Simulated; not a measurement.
Ideal-gas functions of `O[SiH2][SiH3]` at 600 K and 1 bar, from a frequency run at PBE0-D4/def2-TZVP.

Molar mass 78.22 g/mol, point group C1 (symmetry number 1), electronic degeneracy 1, moments of inertia 32.451, 153.815, 173.582 u Å². Harmonic wavenumbers (cm⁻¹, unscaled): 101, 155, 209, 349, 409, 507, 600, 726, 827, 834, 898, 909, 934, 938, 952, 2182, 2205, 2215, 2224, 2237, 3925.

Use S(trans) = R[1.5 ln M + 2.5 ln T − 1.1517]; rotational temperatures θ = 24.2544 K / I; S(rot) = R[ln(√π/σ · √(T³/θAθBθC)) + 1.5]; for each mode x = 1.438777 ν̃/T, S = R[x/(eˣ − 1) − ln(1 − e⁻ˣ)] and H = RT x/(eˣ − 1); 1 cm⁻¹ = 0.0119627 kJ/mol; R = 8.31446 J/(mol·K).

Task: By hand: the entropy, in J/(mol·K).

Result: Translation 177.8. Rotation: θ = 0.7474, 0.1577, 0.1397 K, giving 114.1. Vibration, mode by mode: 20.12, 16.59, 14.14, 10.03, 8.80, 7.18, 5.97, 4.68, 3.86, 3.81, 3.38, 3.31, 3.16, 3.13, 3.05, 0.28, 0.27, 0.26, 0.26, 0.25, 0.01, in all 112.5. Electronic 0.0. Sum 404.4 J/(mol·K).

Task: By hand: H − E and G − E in kJ/mol, counted from the electronic energy.

Result: Zero-point energy ½ × 24336 × 0.0119627 = 145.6; thermal vibration 35.7; translation, rotation and pV give 4 RT = 20.0. H − E = 201.3 kJ/mol, and G − E = 201.3 − 600 × 404.4/1000 = -41.3 kJ/mol.

Vibration gives 28 % of the entropy, 20.1 J/(mol·K) of it from the mode under 150 cm⁻¹: soft modes count most, and the harmonic formula is weakest for them. The sum counts one conformer and one mirror image; others add a mixing term.

Wall times of runs on this molecule (9 atoms): PBE0-D4/def2-TZVP relaxation, 21 s; PBE0-D4/def2-TZVP vibrational analysis, 80 s. They ran on 2 threads of AMD EPYC 7R13. The hosts were shared, and the program was a development build.
